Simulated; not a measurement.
One elementary step

Start structure (AlNH4, closed shell), relaxed at PBE0-D4/def2-TZVP:

```xyz
6
angstrom
Al -0.4337 0.6293 -0.3194
H 0.3712 1.8360 -0.9544
N 0.4910 -0.7126 0.3616
H 1.4965 -0.7699 0.3773
H -2.0137 0.5477 -0.2553
H 0.0888 -1.5306 0.7901
```

The step: AlNH₄ ([NH2][AlH2]) → AlNH₂ ([NH][AlH]) + H₂; bonds formed: H2–H4; bonds broken: Al1–H2, N3–H4. Basis: def2-TZVPP and def2-QZVPP; cores frozen in the correlated methods. Extrapolation: Hartree–Fock as exp(−7.88 √X), correlation as X^−2.97. Energies below are by CCSD(T) at an estimated basis limit (MP2 extrapolated from triple and quadruple zeta, plus CCSD(T) − MP2 in triple zeta).

**Question.** What are the electronic barrier and the energy of the step, from the start structure to the end structure? (An estimate is asked for; the value comes from the calculation.)

**Answer.** Computed: Barrier 72.71 kcal/mol; step energy 67.37 kcal/mol (uphill); reverse barrier, their difference, 5.34 kcal/mol. Barrier and step energy count from the start structure, the reverse barrier from the end structure.

The saddle point: One imaginary mode of 717i cm⁻¹.
```csv
pair,start (Å),saddle (Å),end (Å)
H2–H4,3.14,0.86,0.76
Al1–H2,1.58,1.88,2.30
N3–H4,1.01,1.65,2.34
```

Zero-point energy (harmonic, PBE0-D4): ZPE is 24.35 kcal/mol at the start and 21.14 kcal/mol at the saddle, so the barrier goes from 72.71 to 69.50 kcal/mol.

First-order rate constant out of the start structure at 698 K by transition-state theory, with harmonic vibrational free energies alone and no tunnelling: ΔA‡ = 69.89 kcal/mol, so k = (kB T/h) exp(−ΔA‡/kB T) ≈ 10^-9 s⁻¹ (an order of magnitude at best: rotation, the number of equivalent paths and anharmonicity are left out).

No T1 diagnostic of these runs exceeds 0.028. The T1 diagnostic is large here, which may signal multireference character or strong orbital relaxation, so CCSD(T) is less sure.

Labels in which every atom is bracketed show which atoms are joined, not bond orders.

For scale, one of the runs: CCSD(T)/def2-TZVPP, 129 basis functions, launched by `dft run in.yaml --threads 2 --pin off --events-out ev --progress --plain --max-ram 4352MiB`. Hardware: 2 CPU threads of an Intel Xeon Platinum 8488C, shared host. Wall time about 4.1 s.
